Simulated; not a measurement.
We consider rock-salt BaO, described by r²SCAN+rVV10 (plane waves, PAW).

Total energies, extrapolated to zero smearing (they compare only within this program, potentials and cutoff; free atoms with spin allowed, lowest state found):

```csv
system,energy (eV/atom)
"rock-salt BaO, relaxed",-3266.7723
free Ba atom,-5960.0219
free O atom,-562.7876
```

Problem. Work out the cohesive energy per atom.

Solution. E_coh = [1 × (-5960.0219) + 1 × (-562.7876)]/2 − (-3266.7723) = 5.37 eV/atom. The reference value is 5.08 ± 0.03 eV/atom (worked out here from tabulated enthalpies at 298 K, copied from a table, unchecked, brought to a static lattice with a Debye model, atoms in their spin–orbit ground levels; inputs from the CRC Handbook), a difference of +0.29 eV/atom.

The PAW data were made under PBE.
